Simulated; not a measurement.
**Match the barriers**

Saddle point of C2H7NO, closed shell (C₂H₅N (CC=N) + H₂O → C₂H₅N (C=CN) + H₂O; bonds formed: H1–O7, N5–H6; bonds broken: H1–C2, H6–O7), PBE0-D4/def2-TZVP structure:

```xyz
11
angstrom
H -0.2017 0.3049 0.8957
C 0.1393 1.1987 -0.3190
C 0.6075 -0.0175 -0.8022
H 1.6878 -0.1851 -0.7406
N -0.1170 -1.1156 -1.0115
H -0.3692 -1.1840 0.3971
O -0.6200 -0.6846 1.4004
H 0.8360 2.0146 -0.1630
H -0.8940 1.4828 -0.5148
H -1.0833 -0.8379 -1.2038
H 0.0146 -0.9762 2.0617
```

Computed with an electronic-structure code (basis: def2-TZVPP, with def2-QZVPP for the basis limit); correlated methods freeze the cores. B3LYP uses VWN-RPA correlation. Extrapolation: Hartree–Fock as exp(−7.88 √X), correlation as X^−2.97. Four methods, as single points on the PBE0-D4 structures, gave these electronic barriers from the start structure: 149.6, 234.1, 262.5, 329.3 kJ/mol.

**Question.** The methods were, in alphabetical order, B3LYP-D4, BHLYP-D4, HF, SPW92. Which gave which? (A judgement: the text doesn't fix the answer.)

**Answer.** Computed: SPW92 149.6; B3LYP-D4 234.1; BHLYP-D4 262.5; HF 329.3 kJ/mol. For comparison, CCSD(T) at an estimated basis limit (MP2 extrapolated from triple and quadruple zeta, plus CCSD(T) − MP2 in triple zeta) gives 251.0 kJ/mol.

The T1 diagnostic stays at or below 0.015.

For scale, one of the runs: CCSD(T)/def2-TZVPP, 222 basis functions (an equivalent command: `dft run in.yaml --threads 4`). The run took 90 s on 4 CPU threads (shared host), with 3.8 GiB of host memory at its peak.
